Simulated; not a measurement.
C5H6O can be A, `Cc1ccco1`, or B, `C=C1OC=C1C`.

Isolated molecules relaxed with PBE0-D4/def2-TZVP; ΔE leaves out vibrations. CCSD(T)/CBS adds triple-zeta CCSD(T) − MP2 to the extrapolated MP2 energy (def2 sets, frozen cores). Functionals use def2-TZVPP. B3LYP here is the variant with VWN-RPA as its local correlation; programs differ in this.

Q: Which is lower in electronic energy at CCSD(T)/CBS, and by how much? (Estimate.)

A: The calculation gave: A, by 44.2 kcal/mol.

Q: Give E(B) − E(A) in kcal/mol with r2SCAN-D4, HF/def2-TZVPP, PBE0-D4, B3LYP-D4, MP2/def2-TZVPP, CCSD(T)/def2-TZVPP, B3LYP. (An estimate is asked.)

A: The calculation gave: r2SCAN-D4 45.5, HF/def2-TZVPP 43.9, PBE0-D4 45.3, B3LYP-D4 44.4, MP2/def2-TZVPP 48.0, CCSD(T)/def2-TZVPP 44.0, B3LYP 43.6. None reverses the order clearly.

Largest T1 diagnostic: 0.013.

The D4 term adds +0.8 kcal/mol with B3LYP and +0.3 kcal/mol with PBE0; it sums over pairs of atoms, weighted by their polarisabilities, and B3LYP, whose exchange is more repulsive, gets the larger term. From PBE to PBE0 (25 % exact exchange), in def2-TZVPP and without D4, E(B) − E(A) moves by +2.2 kcal/mol.

Wall-clock times of runs on species here: CCSD(T)/def2-TZVPP single point (2 runs), 7 s to 3.7 min each. They ran on 2 to 4 threads of AMD EPYC 7R13 or Arm Neoverse V1, plus one NVIDIA H100 GPU for one of the runs. Shared hosts and GPUs; development build.
